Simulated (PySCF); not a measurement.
A geometry optimisation on `C[C@@H]1CP1`.

Computed with PBE0-D3(BJ)/def2-SVP geometry optimisation, gas phase (PySCF 2.14.0). Start geometry: GFN2-xTB. The input is one job of a driver script: a line of settings, then coordinates in Å.

Command:
```bash
OMP_NUM_THREADS=1 python probes_run.py task.json out
```

Input:
```
{"job": {"xc": "PBE0", "basis": "def2-SVP", "d3": "d3bj", "grid": 1, "shake": 0.01, "kind": "geom"}, "charge": 0, "multiplicity": 1}
C      1.318450     0.149890    -0.153250
C     -0.001360     0.092410     0.608450
C     -1.148290    -0.736280     0.075750
P     -1.447260     1.084480     0.090990
H      1.108150     0.166450    -1.240590
H      1.921660    -0.677950     0.081460
H      1.855120     1.079180     0.097590
H      0.157910     0.066390     1.683020
H     -1.688010    -1.326350     0.812820
H     -1.004880    -1.213980    -0.867470
H     -1.033370     1.289920    -1.204430
```

Output:
```
step   0  E = -459.39336611  max force = 0.034371
step   1  E = -459.39837838  max force = 0.009020
step   2  E = -459.39867750  max force = 0.002140
step   3  E = -459.39869681  max force = 0.000368
step   4  E = -459.39869920  max force = 0.000226
optimisation converged
```

Energies in Eh; «max force» is the largest Cartesian gradient component in Eh/bohr.

Question: How much energy does the optimisation release, in kJ/mol?

Answer: E(step 0) − E(last step) = 0.005333 Eh, which is 14.0 kJ/mol.

Question: Give the first gradient maximum in eV/Å.

Answer: With 1 Eh/bohr = 51.422 eV/Å, 1.767 eV/Å.

Main results: final energy -459.39870 Eh after 4 steps; dipole 1.42 D.

Question: How long does this job take on one thread of an Arm Neoverse V1 (shared host)? And the peak memory of the process?

Answer: About 14 s, with 0.39 GiB resident at the peak, the Python interpreter and its libraries included.
Labels such as C1 count atoms from 1, the log's own numbers from 0.
